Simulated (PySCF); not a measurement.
# Simulated absorption spectrum

C₅H₈.
Geometry (PBE0-D3(BJ)/def2-SVP, Å), atoms numbered from 1 in this order:
```xyz
13
C5H8 angstrom
C      2.342    0.428    0.408
C      1.073    0.196    0.187
C     -0.201   -0.037   -0.035
C     -1.065    0.943   -0.782
C     -0.868   -1.297    0.446
H      2.679    0.952    1.310
H      3.114    0.107   -0.301
H     -0.501    1.832   -1.093
H     -1.911    1.269   -0.154
H     -1.496    0.472   -1.681
H     -1.705   -1.056    1.123
H     -0.168   -1.953    0.979
H     -1.294   -1.857   -0.404
```

Theory: TDDFT PBE0/def2-SVPD, vertical, gas phase, core orbitals frozen in the response (PySCF 2.14.0, density-fitted response routines).

Computed states:

```csv
state,E (eV),f
S1,5.55,0.0000
S2,6.35,0.0000
S3,6.41,0.0014
S4,7.08,0.173
S5,7.08,0.060
S6,7.30,0.0020
S7,7.70,0.0000
S8,7.75,1.159
S9,7.85,0.0019
S10,8.24,0.0050
```

Each state is given a Gaussian of 0.4 eV full width at half maximum, with ε(max) = 2.175×10⁸ f / Δν̃ (Δν̃ the width in cm⁻¹). The width is an assumption, not a result. The curve ends short of the highest state used, and states not computed would add to its high-energy end.

(1) Give the broadened spectrum and its maxima.

(2) On this curve, what absorbance would a 10⁻⁵ mol/L sample give at 193 nm over a 1 cm path?

(3) Coming from long wavelengths, where does ε first pass 100 L mol⁻¹ cm⁻¹?

## Answers

(1) 
(E (eV), ε (L mol⁻¹ cm⁻¹)): (4.95, 0), (5.00, 0), (5.05, 0), (5.10, 0), (5.15, 0), (5.19, 0), (5.24, 0), (5.29, 0), (5.34, 0), (5.39, 0), (5.44, 0), (5.49, 0), (5.54, 0), (5.59, 0), (5.63, 0), (5.68, 0), (5.73, 0), (5.78, 0), (5.83, 0), (5.88, 1), (5.93, 2), (5.98, 4), (6.02, 7), (6.07, 13), (6.12, 22), (6.17, 35), (6.22, 51), (6.27, 68), (6.32, 84), (6.37, 95), (6.42, 103), (6.46, 110), (6.51, 133), (6.56, 203), (6.61, 376), (6.66, 746), (6.71, 1440), (6.76, 2605), (6.81, 4348), (6.85, 6165), (6.90, 8830), (6.95, 11602), (7.00, 13985), (7.05, 15471), (7.10, 15726), (7.15, 14740), (7.20, 12877), (7.25, 10811), (7.29, 9592), (7.34, 9396), (7.39, 11525), (7.44, 16732), (7.49, 25377), (7.54, 37114), (7.59, 50639), (7.64, 63719)

Maxima: 175 nm (7.08 eV), ε about 16000, made up of S4 (74%) and S5 (26%) (ε in L mol⁻¹ cm⁻¹; maxima over ε = 5, shares over 10%). At its high-energy end, 7.64 eV, the curve is still rising (ε about 64000, from S8).

(2) 193 nm is 6.424 eV, where ε is about 100 L mol⁻¹ cm⁻¹, so A = ε c l ≈ 0.001 (Beer–Lambert, with the gas-phase spectrum and the assumed width).

(3) At about 194 nm (6.40 eV), 0.85 eV above S1.

The vertical ionisation energy (ΔSCF) is 8.88 eV, 0.64 eV above S10.

Time and hardware: the TDDFT PBE0/def2-SVPD run behind this (13 atoms in its input) took 55 s of wall time on one thread (processor not recorded).
